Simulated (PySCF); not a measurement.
An unknown is described by computed data only.

Formula: C4H8NP.

| Item | Value |
| --- | --- |
| NMR, other nuclei | isotropic shieldings of nuclei other than C and H, by class: -31 (1 N), 422 (1 P) ppm [GIAO PBE0/pcSseg-1] |
| XPS | P2p3/2 136.6, C1s 290.9, C1s 291.1, C1s 292.2, C1s 292.3, N1s 404.9, P1s 2150.2 eV [ΔSCF SCAN, pcX-2 on the ionised atom, pcseg-1 elsewhere, spin-free X2C, 2p3/2 from a spin–orbit splitting computed afterwards within the 2p shell] |
| 13C NMR | chemical shifts (computed TMS as zero) by class: 124.0 (1 C), 28.5 (1 C), 16.2 (1 C), 8.6 (1 C) ppm [GIAO PBE0/pcSseg-1] |
| Dipole | 3.82 D [PBE0/def2-SVPD] |
| UV, strongest line | among the 8 lowest singlet transitions: S2 at 6.36 eV (195 nm, f = 0.083) [TDDFT PBE0/def2-SVPD] |
| Rotational structure | rotational constants A, B, C: 10.195, 1.096, 1.017 GHz [GFN2-xTB] |
| UV, first state | lowest singlet excitation: 6.24 eV (199 nm, f = 0.051) [TDDFT PBE0/def2-SVPD] |

Gas-phase values; electronic properties from PySCF, density fitting. Levels stand in brackets. The structure is a single GFN2-xTB conformer in the gas phase; no vibrational or solvent corrections. Each NMR value is the plain mean over a class of atoms that symmetry, rotation or inversion makes alike.

Q: What is the compound? Reason from the data.

A: Numbering: `[CH3:1][PH:2][CH2:3][CH2:4][C:5]#[N:6]`. 4 carbons fall into 4 classes; from least to most shielded: nitrile carbon [C5] (124.0 ppm), sp3 carbon bound to phosphorus [C3] (28.5 ppm), sp3 carbon next to a nitrile [C4] (16.2 ppm), sp3 carbon bound to phosphorus [C1] (8.6 ppm). The other shieldings belong to: -31 ppm, nitrile nitrogen [N6]; 422 ppm, phosphine phosphorus [P2]. The core levels belong to: P2p3/2 136.6 eV, phosphine phosphorus [P2]; C1s 290.9 eV, sp3 carbon bound to phosphorus [C1]; C1s 291.1 eV, sp3 carbon bound to phosphorus [C3]; C1s 292.2 eV, nitrile carbon [C5]; C1s 292.3 eV, sp3 carbon next to a nitrile [C4]; N1s 404.9 eV, nitrile nitrogen [N6]; P1s 2150.2 eV, phosphine phosphorus [P2]. By its constants the optimised geometry is an asymmetric top. Structure: `CPCCC#N`. Computed isomers that give other values at the same levels: `C#CCP(C)N` (13C chemical shifts (computed TMS as zero) by class: 86.1 (1 C), 75.7 (1 C), 28.6 (1 C), 24.0 (1 C) ppm); `CCN(C)C#P` (13C chemical shifts (computed TMS as zero) by class: 159.9 (1 C), 48.7 (1 C), 45.6 (1 C), 15.8 (1 C) ppm); `CC1=C(C)P1N` (13C chemical shifts (computed TMS as zero) by class: 142.0 (2 C), 14.9 (2 C) ppm). The assignments are read from this structure; whether some other isomer fits the data as well wasn't checked.

Conformer computed: `[CH3:1][PH:2][CH2:3][CH2:4][C:5]#[N:6]`: C1–P2–C3–C4 171°, P2–C3–C4–C5 178°.

Timing: 6 timed runs behind this (inputs of 14 atoms) needed 12 s to 4.3 min of wall time each (median 36 s), on one thread of Arm Neoverse V1 (where recorded). Of these: PBE0/pcSseg-1 NMR shielding (4 runs), 12 to 57 s each; TDDFT PBE0/def2-SVPD, 72 s. This isn't a like-for-like benchmark. Some hosts were shared with other jobs, which can slow a run.
